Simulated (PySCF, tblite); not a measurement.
# C3H5NS: protonation, part 2 of 3

tblite 0.8.0 and PySCF 2.14.0. Atoms count from 0.

## 9. Optimising the geometry at PBE0-D3(BJ)/def2-SVP

This step treats C3H6NS+, `CSCC#[NH+]`.

Job settings and geometry (Å):

```
{"job": {"xc": "PBE0", "basis": "def2-SVP", "d3": "d3bj", "grid": 1, "kind": "geom"}, "charge": 1, "multiplicity": 1}
C      1.449326     0.399223    -0.297665
S      0.260781    -0.003041     1.009295
C     -1.061564    -0.854399     0.015550
C     -1.588886     0.444319    -0.018239
N     -2.223087     1.415357    -0.207462
H      1.003164     1.046612    -1.046406
H      1.822637    -0.518709    -0.743119
H      2.267416     0.921931     0.192082
H     -0.722389    -1.287270    -0.923285
H     -1.626865    -1.567643     0.614408
H     -2.253770     2.391612     0.031792
```

Standard output:

```text
step   0  E = -569.95704310  max force = 0.009993
step   1  E = -569.96420865  max force = 0.016770
step   2  E = -569.96937509  max force = 0.017597
step   3  E = -569.97097600  max force = 0.011083
step   4  E = -569.97173873  max force = 0.005846
step   5  E = -569.97202677  max force = 0.002805
step   6  E = -569.97212021  max force = 0.002563
step   7  E = -569.97214673  max force = 0.001096
step   8  E = -569.97215875  max force = 0.000599
step   9  E = -569.97216043  max force = 0.000560
step  10  E = -569.97215803  max force = 0.000559
step  11  E = -569.97215394  max force = 0.000485
step  12  E = -569.97215619  max force = 0.000446
step  13  E = -569.97215669  max force = 0.000473
step  14  E = -569.97215722  max force = 0.000486
step  15  E = -569.97215799  max force = 0.000492
step  16  E = -569.97215880  max force = 0.000490
step  17  E = -569.97215925  max force = 0.000490
step  18  E = -569.97215926  max force = 0.000487
step  19  E = -569.97215932  max force = 0.000486
step  20  E = -569.97215933  max force = 0.000473
step  21  E = -569.97215936  max force = 0.000469
step  22  E = -569.97215943  max force = 0.000467
step  23  E = -569.97215973  max force = 0.000431
optimisation converged
```

Run time: 79 s. Hardware: 1 thread of Arm Neoverse V1, shared host.

Along the way:

| step | energy from step 0 (eV) | largest force component (eV/Å) |
| --- | --- | --- |
| 0 | 0.0000 | 0.5139 |
| 1 | -0.1950 | 0.8623 |
| 2 | -0.3356 | 0.9049 |
| 3 | -0.3791 | 0.5699 |
| 4 | -0.3999 | 0.3006 |
| 5 | -0.4077 | 0.1442 |
| 6 | -0.4103 | 0.1318 |
| 7 | -0.4110 | 0.0564 |
| 8 | -0.4113 | 0.0308 |
| 9 | -0.4114 | 0.0288 |
| 10 | -0.4113 | 0.0287 |
| 11 | -0.4112 | 0.0249 |
| 12 | -0.4112 | 0.0229 |
| 13 | -0.4113 | 0.0243 |
| 14 | -0.4113 | 0.0250 |
| 15 | -0.4113 | 0.0253 |
| 16 | -0.4113 | 0.0252 |
| 17 | -0.4113 | 0.0252 |
| 18 | -0.4113 | 0.0250 |
| 19 | -0.4113 | 0.0250 |
| 20 | -0.4113 | 0.0243 |
| 21 | -0.4113 | 0.0241 |
| 22 | -0.4113 | 0.0240 |
| 23 | -0.4113 | 0.0222 |

Distances of close pairs at the start and the end, largest changes first:

| bond | before (Å) | after (Å) | change (Å) |
| --- | --- | --- | --- |
| S1–C2 | 1.860 | 1.824 | -0.036 |
| C2–C3 | 1.402 | 1.438 | +0.036 |
| C3–N4 | 1.175 | 1.149 | -0.026 |
| C2–H8 | 1.088 | 1.104 | +0.016 |
| C2–H9 | 1.089 | 1.105 | +0.015 |
| C0–H5 | 1.086 | 1.099 | +0.014 |
| C0–H7 | 1.087 | 1.100 | +0.013 |
| C0–H6 | 1.086 | 1.099 | +0.013 |

The final coordinates are the input of the step that follows.

| at the end point | value |
| --- | --- |
| point group (found at 0.08 Å tolerance) | C1 |
| rotational constants (GHz, main isotopes) | 7.963, 2.339, 2.094 |

## 10. Harmonic vibrations (C₃H₆NS+, CSCC#[NH+]): PBE0-D3(BJ)/def2-SVP

Job settings and geometry (Å):

```
{"job": {"xc": "PBE0", "basis": "def2-SVP", "d3": "d3bj", "grid": 2, "kind": "hessian"}, "charge": 1, "multiplicity": 1}
C      1.586863     0.366132    -0.175449
S      0.461176    -0.237929     1.098937
C     -0.970975    -0.724939     0.079474
C     -1.769757     0.444741    -0.170475
N     -2.365728     1.415293    -0.324165
H      1.217508     1.275057    -0.671254
H      1.821183    -0.419656    -0.907227
H      2.508130     0.624531     0.367379
H     -0.692322    -1.200020    -0.877825
H     -1.585587    -1.442503     0.652413
H     -2.885659     2.277662    -0.452555
```

Standard output:

```text
coarse grid: 9664 points
cycle   1  E = -569.8791471350  dE =  8.137e-01  |g| = 3.307e-01  |ddm| = 3.474e+00
cycle   2  E = -569.8537655093  dE =  2.538e-02  |g| = 4.818e-01  |ddm| = 1.167e+00
cycle   3  E = -569.9119444560  dE = -5.818e-02  |g| = 1.149e-01  |ddm| = 5.832e-01
cycle   4  E = -569.9143441965  dE = -2.400e-03  |g| = 5.055e-02  |ddm| = 1.205e-01
cycle   5  E = -569.9149564235  dE = -6.122e-04  |g| = 6.637e-03  |ddm| = 5.608e-02
cycle   6  E = -569.9149667604  dE = -1.034e-05  |g| = 2.377e-03  |ddm| = 1.251e-02
cycle   7  E = -569.9149682227  dE = -1.462e-06  |g| = 5.065e-04  |ddm| = 4.351e-03
final grid: 88600 points
cycle   8  E = -569.9721386666  dE = -1.269e-05  |g| = 7.359e-03  |ddm| = 2.431e-02
cycle   9  E = -569.9721312180  dE =  7.449e-06  |g| = 8.987e-03  |ddm| = 1.792e-02
cycle  10  E = -569.9721529842  dE = -2.177e-05  |g| = 4.976e-04  |ddm| = 1.100e-02
cycle  11  E = -569.9721530385  dE = -5.437e-08  |g| = 2.554e-04  |ddm| = 8.809e-04
cycle  12  E = -569.9721530518  dE = -1.323e-08  |g| = 6.920e-05  |ddm| = 2.109e-04
cycle  13  E = -569.9721530529  dE = -1.147e-09  |g| = 1.163e-05  |ddm| = 8.529e-05
cycle  14  E = -569.9721530529  dE = -3.809e-11  |g| = 3.089e-06  |ddm| = 1.754e-05
converged SCF energy = -569.9721530529

mode    cm-1
  1      75.1
  2     149.4
  3     196.9
  4     264.3
  5     383.5
  6     501.4
  7     576.1
  8     647.6
  9     702.7
 10     740.5
 11     806.3
 12     943.6
 13     969.3
 14     994.9
 15    1172.9
 16    1197.7
 17    1342.2
 18    1360.2
 19    1435.7
 20    1441.3
 21    2394.3
 22    3063.0
 23    3066.5
 24    3134.5
 25    3185.6
 26    3192.7
 27    3714.1
ZPE 225.213  H(298)-E 245.092  G(298)-E 145.955 kJ/mol  S 332.51 J/(mol K)
```

Wall time 2.3 min (1 thread of Arm Neoverse V1, shared host); peak memory 1.5 GiB.

Zero-point energy 225.21 kJ/mol (xTB gave 215.28).

## 11. Single point (C3H6NS+, CSCC#[NH+]): wB97X-D3(BJ)/def2-TZVP

Geometry: PBE0-D3(BJ)/def2-SVP.

Settings changed since step 10:

```diff
@@ -1,2 +1,2 @@
-{"job": {"xc": "PBE0", "basis": "def2-SVP", "d3": "d3bj", "grid": 2, "kind": "hessian"}, "charge": 1, "multiplicity": 1}
+{"job": {"kind": "sp", "xc": "wB97X", "basis": "def2-TZVP", "d3": "d3bj", "grid": 2}, "charge": 1, "multiplicity": 1}
 C      1.586863     0.366132    -0.175449
```

Standard output:

```text
coarse grid: 9664 points
cycle   1  E = -570.6625519275  dE =  1.001e+00  |g| = 4.812e-01  |ddm| = 2.462e+00
cycle   2  E = -570.6895750237  dE = -2.702e-02  |g| = 4.692e-01  |ddm| = 7.390e-01
cycle   3  E = -570.7359871948  dE = -4.641e-02  |g| = 1.120e-01  |ddm| = 2.999e-01
cycle   4  E = -570.7381339364  dE = -2.147e-03  |g| = 4.287e-02  |ddm| = 8.621e-02
cycle   5  E = -570.7385265680  dE = -3.926e-04  |g| = 7.113e-03  |ddm| = 4.229e-02
cycle   6  E = -570.7385400370  dE = -1.347e-05  |g| = 1.838e-03  |ddm| = 1.360e-02
cycle   7  E = -570.7385416963  dE = -1.659e-06  |g| = 6.652e-04  |ddm| = 4.811e-03
final grid: 88600 points
cycle   8  E = -570.7291284881  dE = -3.328e-05  |g| = 2.846e-03  |ddm| = 4.842e-02
cycle   9  E = -570.7291294583  dE = -9.702e-07  |g| = 2.155e-03  |ddm| = 4.724e-03
cycle  10  E = -570.7291304196  dE = -9.613e-07  |g| = 3.531e-04  |ddm| = 1.466e-03
cycle  11  E = -570.7291304375  dE = -1.786e-08  |g| = 2.866e-04  |ddm| = 4.435e-04
cycle  12  E = -570.7291304554  dE = -1.793e-08  |g| = 3.902e-05  |ddm| = 1.809e-04
cycle  13  E = -570.7291304563  dE = -8.853e-10  |g| = 1.197e-05  |ddm| = 8.366e-05
converged SCF energy = -570.7291304563
```

Wall time 9.4 s (1 thread of Arm Neoverse V1, shared host).

## 12. Single point (C3H5NS): wB97X-D3(BJ)/def2-TZVP in water

Geometry: PBE0-D3(BJ)/def2-SVP.

Job settings and geometry (Å):

```
{"job": {"kind": "sp", "xc": "wB97X", "basis": "def2-TZVP", "d3": "d3bj", "grid": 2, "solvent": "water"}, "charge": 0, "multiplicity": 1}
C      1.499365     0.376619    -0.256583
S      0.622339    -0.555660     1.014534
C     -0.975403    -0.778878     0.177583
C     -1.649074     0.481073    -0.100943
N     -2.136073     1.504217    -0.338146
H      0.986807     1.324559    -0.478204
H      1.622608    -0.211571    -1.178237
H      2.492681     0.601465     0.155589
H     -0.850932    -1.344005    -0.760532
H     -1.593938    -1.388688     0.853463
```

Standard output:

```text
final grid: 83224 points
cycle   1  E = -570.4278953238  dE = -1.493e-03  |g| = 5.440e-02  |ddm| = 1.905e-01
cycle   2  E = -570.4276174754  dE =  2.778e-04  |g| = 6.887e-02  |ddm| = 8.778e-02
cycle   3  E = -570.4285693785  dE = -9.519e-04  |g| = 5.896e-03  |ddm| = 3.879e-02
cycle   4  E = -570.4285866864  dE = -1.731e-05  |g| = 1.181e-03  |ddm| = 2.375e-02
cycle   5  E = -570.4285872902  dE = -6.038e-07  |g| = 2.867e-04  |ddm| = 5.530e-03
cycle   6  E = -570.4285873220  dE = -3.180e-08  |g| = 8.751e-05  |ddm| = 1.659e-03
cycle   7  E = -570.4285873267  dE = -4.698e-09  |g| = 2.867e-05  |ddm| = 6.807e-04
converged SCF energy = -570.4285873267
```

It took 7.6 s on 1 thread of Arm Neoverse V1, shared host.

## 13. Single point (C3H6NS+, CSCC#[NH+]): wB97X-D3(BJ)/def2-TZVP in water

Geometry: PBE0-D3(BJ)/def2-SVP.

Job settings and geometry (Å):

```
{"job": {"kind": "sp", "xc": "wB97X", "basis": "def2-TZVP", "d3": "d3bj", "grid": 2, "solvent": "water"}, "charge": 1, "multiplicity": 1}
C      1.586863     0.366132    -0.175449
S      0.461176    -0.237929     1.098937
C     -0.970975    -0.724939     0.079474
C     -1.769757     0.444741    -0.170475
N     -2.365728     1.415293    -0.324165
H      1.217508     1.275057    -0.671254
H      1.821183    -0.419656    -0.907227
H      2.508130     0.624531     0.367379
H     -0.692322    -1.200020    -0.877825
H     -1.585587    -1.442503     0.652413
H     -2.885659     2.277662    -0.452555
```

Standard output:

```text
final grid: 88600 points
cycle   1  E = -570.8289871244  dE = -2.349e-03  |g| = 2.699e-02  |ddm| = 1.946e-01
cycle   2  E = -570.8292655808  dE = -2.785e-04  |g| = 1.551e-02  |ddm| = 7.342e-02
cycle   3  E = -570.8293304295  dE = -6.485e-05  |g| = 7.199e-03  |ddm| = 1.824e-02
cycle   4  E = -570.8293489408  dE = -1.851e-05  |g| = 3.261e-03  |ddm| = 1.564e-02
cycle   5  E = -570.8293528915  dE = -3.951e-06  |g| = 7.980e-04  |ddm| = 6.901e-03
cycle   6  E = -570.8293532164  dE = -3.250e-07  |g| = 2.062e-04  |ddm| = 2.174e-03
cycle   7  E = -570.8293532612  dE = -4.471e-08  |g| = 8.548e-05  |ddm| = 8.058e-04
cycle   8  E = -570.8293532684  dE = -7.217e-09  |g| = 2.420e-05  |ddm| = 3.040e-04
converged SCF energy = -570.8293532684
```

Run time: 9.2 s. Hardware: 1 thread of Arm Neoverse V1, shared host.

## 14. Relaxing the molecule with GFN2-xTB

This step treats C3H6NS+, `C[SH+]CC#N`.

Job settings and geometry (Å):

```
{"job": {"kind": "relax", "xc": "GFN2-xTB", "basis": "xTB"}, "charge": 1, "multiplicity": 1}
C      1.515600     0.370500    -0.261900
S      0.611600    -0.547000     0.991500
C     -0.958000    -0.786500     0.180800
C     -1.651600     0.495700    -0.121500
N     -2.139300     1.500400    -0.326800
H      0.975800     1.322800    -0.487000
H      1.623000    -0.205700    -1.189200
H      2.504100     0.610500     0.160600
H     -0.841900    -1.350800    -0.761800
H     -1.603300    -1.391400     0.858800
H      1.020700    -0.857300     2.292800
```

Standard output:

```text
step      E/eV     max force
  0    -409.55509    2.591
  1    -409.70537    2.793
  2    -409.82149    3.528
  3    -410.08629    2.899
  4    -410.58312    4.532
  5    -410.77027    2.643
  6    -410.91900    1.316
  7    -411.05015    2.235
  8    -411.16625    2.740
  9    -411.28894    2.175
 10    -411.36985    1.019
 11    -411.42045    0.635
 12    -411.45580    0.636
 13    -411.50426    0.358
 14    -411.51187    0.351
 15    -411.52895    0.420
 16    -411.54040    0.330
 17    -411.54997    0.291
 18    -411.55555    0.241
 19    -411.56154    0.214
 20    -411.56741    0.283
 21    -411.57372    0.254
 22    -411.57895    0.304
 23    -411.58288    0.225
 24    -411.58539    0.159
 25    -411.58691    0.151
 26    -411.58783    0.084
 27    -411.58849    0.074
 28    -411.58895    0.161
 29    -411.58929    0.077
 30    -411.58957    0.057
 31    -411.58984    0.062
 32    -411.59013    0.079
 33    -411.59047    0.084
 34    -411.59090    0.065
 35    -411.59139    0.062
 36    -411.59185    0.083
 37    -411.59220    0.104
 38    -411.59247    0.088
 39    -411.59272    0.048
 40    -411.59295    0.045
 41    -411.59316    0.077
 42    -411.59336    0.093
 43    -411.59358    0.082
 44    -411.59379    0.055
 45    -411.59393    0.024
 46    -411.59399    0.032
 47    -411.59405    0.036
 48    -411.59414    0.031
 49    -411.59424    0.024
 50    -411.59432    0.023
 51    -411.59438    0.026
 52    -411.59445    0.025
 53    -411.59458    0.037
 54    -411.59480    0.046
 55    -411.59509    0.052
 56    -411.59535    0.043
 57    -411.59556    0.041
 58    -411.59577    0.041
 59    -411.59602    0.050
 60    -411.59624    0.039
 61    -411.59634    0.018
 62    -411.59637    0.010
 63    -411.59638    0.009
```

The steps of the relaxation: (not every step is listed)

| step | energy from step 0 (eV) | largest force (eV/Å) |
| --- | --- | --- |
| 0 | 0.0000 | 2.5911 |
| 1 | -0.1503 | 2.7932 |
| 2 | -0.2664 | 3.5281 |
| 3 | -0.5312 | 2.8990 |
| 4 | -1.0280 | 4.5323 |
| 5 | -1.2152 | 2.6433 |
| 6 | -1.3639 | 1.3163 |
| 7 | -1.4951 | 2.2348 |
| 8 | -1.6112 | 2.7397 |
| 13 | -1.9492 | 0.3580 |
| 18 | -2.0005 | 0.2407 |
| 23 | -2.0278 | 0.2252 |
| 28 | -2.0339 | 0.1608 |
| 33 | -2.0354 | 0.0836 |
| 38 | -2.0374 | 0.0878 |
| 43 | -2.0385 | 0.0824 |
| 48 | -2.0390 | 0.0306 |
| 53 | -2.0395 | 0.0367 |
| 58 | -2.0407 | 0.0408 |
| 59 | -2.0409 | 0.0505 |
| 60 | -2.0412 | 0.0388 |
| 61 | -2.0412 | 0.0179 |
| 62 | -2.0413 | 0.0097 |
| 63 | -2.0413 | 0.0091 |

Close pairs (by a distance rule), those that changed most:

| bond | before (Å) | after (Å) | change (Å) |
| --- | --- | --- | --- |
| S1–C2 | 1.783 | 1.844 | +0.062 |
| C2–C3 | 1.489 | 1.441 | -0.048 |
| S1–H10 | 1.399 | 1.359 | -0.040 |
| C0–H5 | 1.118 | 1.087 | -0.030 |
| C2–H9 | 1.114 | 1.093 | -0.021 |
| C0–S1 | 1.797 | 1.813 | +0.015 |
| C0–H7 | 1.101 | 1.088 | -0.014 |
| C2–H8 | 1.105 | 1.093 | -0.011 |

The final coordinates are the input of the step that follows.

## 15. Infrared spectrum with GFN2-xTB

Job settings and geometry (Å):

```
{"job": {"kind": "ir", "xc": "GFN2-xTB", "basis": "xTB"}, "charge": 1, "multiplicity": 1}
C      1.545895     0.323584    -0.241255
S      0.742819    -0.885747     0.844119
C     -0.971121    -0.906976     0.163014
C     -1.505332     0.427225     0.056513
N     -1.882122     1.500594    -0.013561
H      0.949864     1.228548    -0.331738
H      1.688153    -0.137477    -1.216433
H      2.520706     0.554313     0.183012
H     -0.930786    -1.387540    -0.818135
H     -1.584337    -1.514113     0.834583
H      0.483123    -0.041239     1.876137
```

Standard output:

```text
mode    cm-1     km/mol
  1      77.6     12.15
  2     143.7     12.46
  3     176.4      0.81
  4     245.4      0.95
  5     375.7      0.27
  6     484.3      1.58
  7     658.5      0.47
  8     708.2      6.87
  9     741.4      5.45
 10     766.6     12.13
 11     886.6     14.19
 12     948.6     18.90
 13     981.1     10.20
 14    1001.8     12.76
 15    1062.4      0.97
 16    1193.9     10.12
 17    1324.3     11.37
 18    1356.4     33.41
 19    1395.4     22.09
 20    1408.3     27.81
 21    2252.9     62.34
 22    2410.3     82.99
 23    2974.3     17.87
 24    2981.2     15.10
 25    3038.6     10.33
 26    3047.8     12.84
 27    3052.4     12.24
ZPE 213.498  H(298)-E 233.333  G(298)-E 134.140 kJ/mol  S 332.69 J/(mol K)
```

The strongest bands and the atoms that carry them (share of the mass-weighted mode):

| cm⁻¹ | km/mol | atoms |
| --- | --- | --- |
| 949 | 18.9 | H7 34 %, H5 25 %, C0 13 % |
| 1356 | 33.4 | H9 45 %, H8 45 % |
| 1395 | 22.1 | H5 52 %, H6 21 %, H7 21 % |
| 1408 | 27.8 | H6 44 %, H7 40 %, H5 10 % |
| 2253 | 62.3 | H10 97 % |
| 2410 | 83.0 | C3 59 %, N4 40 % |
| 2974 | 17.9 | H9 65 %, H8 26 % |
| 2981 | 15.1 | H8 67 %, H9 28 % |

## 16. Geometry optimisation at PBE0-D3(BJ)/def2-SVP

This step treats C3H6NS+, `C[SH+]CC#N`.

Settings changed since step 15:

```diff
@@ -1,2 +1,2 @@
-{"job": {"kind": "ir", "xc": "GFN2-xTB", "basis": "xTB"}, "charge": 1, "multiplicity": 1}
+{"job": {"xc": "PBE0", "basis": "def2-SVP", "d3": "d3bj", "grid": 1, "kind": "geom"}, "charge": 1, "multiplicity": 1}
 C      1.545895     0.323584    -0.241255
```

Standard output:

```text
step   0  E = -569.95486219  max force = 0.041219
step   1  E = -569.95701873  max force = 0.003132
step   2  E = -569.95707353  max force = 0.001293
step   3  E = -569.95708135  max force = 0.000269
optimisation converged
```

Run time: 14 s. Hardware: 1 thread of Arm Neoverse V1, shared host.

Relaxation path:

| step | energy from step 0 (eV) | largest force component (eV/Å) |
| --- | --- | --- |
| 0 | 0.0000 | 2.1196 |
| 1 | -0.0587 | 0.1611 |
| 2 | -0.0602 | 0.0665 |
| 3 | -0.0604 | 0.0138 |

Close pairs (by a distance rule), those that changed most:

| bond | before (Å) | after (Å) | change (Å) |
| --- | --- | --- | --- |
| C3–N4 | 1.140 | 1.156 | +0.017 |
| C0–H7 | 1.088 | 1.100 | +0.012 |
| C0–H5 | 1.087 | 1.099 | +0.012 |
| C0–H6 | 1.088 | 1.099 | +0.011 |
| S1–C2 | 1.844 | 1.835 | -0.010 |
| C2–H8 | 1.093 | 1.103 | +0.010 |
| C0–S1 | 1.813 | 1.803 | -0.009 |
| C2–H9 | 1.093 | 1.103 | +0.009 |

The final coordinates are the input of the step that follows.

| at the end point | value |
| --- | --- |
| point group (found at 0.08 Å tolerance) | C1 |
| rotational constants (GHz, main isotopes) | 7.168, 2.701, 2.156 |

## 17. Harmonic vibrations (C3H6NS+, C[SH+]CC#N): PBE0-D3(BJ)/def2-SVP

Job settings and geometry (Å):

```
{"job": {"xc": "PBE0", "basis": "def2-SVP", "d3": "d3bj", "grid": 2, "kind": "hessian"}, "charge": 1, "multiplicity": 1}
C      1.538864     0.405260    -0.249393
S      0.762754    -0.878938     0.750568
C     -0.972490    -0.930179     0.157076
C     -1.545987     0.394302     0.053626
N     -1.930736     1.482581    -0.016353
H      0.914200     1.309104    -0.277147
H      1.684800    -0.023338    -1.250823
H      2.516768     0.602959     0.212907
H     -0.942487    -1.449788    -0.815163
H     -1.514128    -1.571515     0.872296
H      0.548424    -0.176299     1.895971
```

Standard output:

```text
coarse grid: 9664 points
cycle   1  E = -569.8161463419  dE =  8.127e-01  |g| = 5.317e-01  |ddm| = 3.437e+00
cycle   2  E = -569.5587851628  dE =  2.574e-01  |g| = 1.170e+00  |ddm| = 1.717e+00
cycle   3  E = -569.8961304200  dE = -3.373e-01  |g| = 1.150e-01  |ddm| = 1.109e+00
cycle   4  E = -569.8991582125  dE = -3.028e-03  |g| = 4.394e-02  |ddm| = 1.877e-01
cycle   5  E = -569.8996218266  dE = -4.636e-04  |g| = 8.420e-03  |ddm| = 4.875e-02
cycle   6  E = -569.8996404546  dE = -1.863e-05  |g| = 1.753e-03  |ddm| = 1.137e-02
cycle   7  E = -569.8996412186  dE = -7.640e-07  |g| = 5.104e-04  |ddm| = 2.342e-03
final grid: 88600 points
cycle   8  E = -569.9570593273  dE = -1.408e-05  |g| = 6.907e-03  |ddm| = 2.682e-02
cycle   9  E = -569.9570546966  dE =  4.631e-06  |g| = 8.058e-03  |ddm| = 1.539e-02
cycle  10  E = -569.9570719002  dE = -1.720e-05  |g| = 7.486e-04  |ddm| = 8.611e-03
cycle  11  E = -569.9570720048  dE = -1.046e-07  |g| = 3.494e-04  |ddm| = 7.440e-04
cycle  12  E = -569.9570720323  dE = -2.756e-08  |g| = 4.785e-05  |ddm| = 3.048e-04
cycle  13  E = -569.9570720329  dE = -5.492e-10  |g| = 1.404e-05  |ddm| = 7.457e-05
cycle  14  E = -569.9570720330  dE = -5.889e-11  |g| = 3.410e-06  |ddm| = 2.122e-05
converged SCF energy = -569.9570720330

mode    cm-1
  1      95.9
  2     152.3
  3     198.9
  4     273.5
  5     366.5
  6     498.2
  7     646.3
  8     708.9
  9     763.5
 10     803.3
 11     965.4
 12     996.9
 13    1007.9
 14    1096.4
 15    1194.4
 16    1276.1
 17    1340.3
 18    1406.5
 19    1427.4
 20    1430.8
 21    2422.1
 22    2642.9
 23    3072.5
 24    3089.7
 25    3158.9
 26    3209.1
 27    3217.6
ZPE 224.073  H(298)-E 243.388  G(298)-E 145.196 kJ/mol  S 329.34 J/(mol K)
```

It took 2.3 min on 1 thread of Arm Neoverse V1, shared host; peak memory 1.8 GiB.

Zero-point energy 224.07 kJ/mol (xTB gave 213.50).

## 18. Single point (C₃H₆NS+, C[SH+]CC#N): wB97X-D3(BJ)/def2-TZVP

Geometry: PBE0-D3(BJ)/def2-SVP.

Settings changed since step 17:

```diff
@@ -1,2 +1,2 @@
-{"job": {"xc": "PBE0", "basis": "def2-SVP", "d3": "d3bj", "grid": 2, "kind": "hessian"}, "charge": 1, "multiplicity": 1}
+{"job": {"kind": "sp", "xc": "wB97X", "basis": "def2-TZVP", "d3": "d3bj", "grid": 2}, "charge": 1, "multiplicity": 1}
 C      1.538864     0.405260    -0.249393
```

Standard output:

```text
coarse grid: 9664 points
cycle   1  E = -570.5946801025  dE =  9.978e-01  |g| = 6.805e-01  |ddm| = 2.462e+00
cycle   2  E = -570.5274600605  dE =  6.722e-02  |g| = 9.826e-01  |ddm| = 1.105e+00
cycle   3  E = -570.7297682346  dE = -2.023e-01  |g| = 9.175e-02  |ddm| = 6.463e-01
cycle   4  E = -570.7315933066  dE = -1.825e-03  |g| = 3.972e-02  |ddm| = 1.044e-01
cycle   5  E = -570.7319481134  dE = -3.548e-04  |g| = 5.117e-03  |ddm| = 4.403e-02
cycle   6  E = -570.7319606467  dE = -1.253e-05  |g| = 1.979e-03  |ddm| = 1.298e-02
cycle   7  E = -570.7319621037  dE = -1.457e-06  |g| = 6.618e-04  |ddm| = 4.154e-03
final grid: 88600 points
cycle   8  E = -570.7228373801  dE = -3.262e-05  |g| = 2.998e-03  |ddm| = 4.430e-02
cycle   9  E = -570.7228383871  dE = -1.007e-06  |g| = 2.345e-03  |ddm| = 4.118e-03
cycle  10  E = -570.7228394508  dE = -1.064e-06  |g| = 5.181e-04  |ddm| = 1.542e-03
cycle  11  E = -570.7228394905  dE = -3.970e-08  |g| = 3.525e-04  |ddm| = 4.672e-04
cycle  12  E = -570.7228395171  dE = -2.664e-08  |g| = 2.539e-05  |ddm| = 2.593e-04
cycle  13  E = -570.7228395176  dE = -4.532e-10  |g| = 1.013e-05  |ddm| = 6.647e-05
converged SCF energy = -570.7228395176
```

It took 9.9 s on 1 thread of Arm Neoverse V1, shared host.

(Part 2 of 3 ends here.)
